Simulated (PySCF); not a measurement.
## A rate constant, worked out

An elementary step of C₂H₃Cl₂F, closed shell (C₂H₃Cl₂F (CC(F)(Cl)Cl) → C₂H₂Cl₂ (C=C(Cl)Cl) + HF; F–C, C–H broken or loosened, F–H formed or tightened). The start structure is the reactant molecule, and the electronic barrier above it is 3.012 eV by CCSD(T) at an estimated basis limit (MP2 extrapolated from triple and quadruple zeta, plus CCSD(T) − MP2 in triple zeta). Computed with PySCF 2.14 with density fitting (its default auxiliary sets; JK sets also for MP2 and CCSD(T)) (basis: def2-TZVPP and def2-QZVPP); correlated methods freeze the cores. Extrapolation: Hartree–Fock as exp(−7.88 √X), correlation as X^−2.97. Harmonic wavenumbers (analytic Hessian with the translational sum rule) at PBE0-D4/def2-TZVP (PySCF 2.14 with density fitting (its default auxiliary sets; JK sets also for MP2 and CCSD(T))), in cm⁻¹:

Start: 257, 266, 294, 378, 400, 438, 599, 752, 948, 1104, 1133, 1196, 1407, 1470, 1470, 3077, 3163, 3183.

Saddle: 1735i, 194, 231, 329, 338, 454, 487, 575, 679, 841, 934, 1155, 1302, 1335, 1471, 1756, 3160, 3258.

Q: Work out the transition-state-theory rate constant at 700 K from these numbers alone (harmonic vibrations; rotation, path degeneracy and anharmonicity left out), and the Wigner tunnelling factor. Use 1 cm⁻¹ = 1.2398 × 10⁻⁴ eV and k_B = 8.617 × 10⁻⁵ eV/K.

A: Zero-point energies, half the sums: start 21535/2 cm⁻¹ = 1.3350 eV; saddle, real modes only, 18499/2 cm⁻¹ = 1.1468 eV.
Barrier with zero-point energy: 3.012 + 1.1468 − 1.3350 = 2.8238 eV.
k_BT = 0.06032 eV, so the barrier is 46.81 k_BT.
Vibrational partition functions from the zero-point level, ln q = −Σ ln(1 − exp(−hν/k_BT)): start 5.464, saddle 5.765.
k = (k_BT/h) exp(ln q‡ − ln q) exp(−E0/k_BT), with log₁₀(k_BT/h in s⁻¹) = 13.16: log₁₀ k = 13.16 + (0.301 − 46.81)/2.3026 = -7.04, so k ≈ 9 × 10^(-8) s⁻¹.
Wigner factor: 1 + (hν‡/k_BT)²/24 = 1 + (3.57)²/24 = 1.53. A change of 1 kcal/mol (0.043 eV) in the barrier would change k by a factor of 2.1 at this temperature.

The T1 diagnostic stays at or below 0.019.

For scale, one of the runs: CCSD(T)/def2-TZVPP, 219 basis functions, launched by `OMP_NUM_THREADS=4 python run.py`. Time: 21 min of wall clock on 4 CPU threads of an Intel Xeon; the host was shared. Peak host memory: 4 GiB.
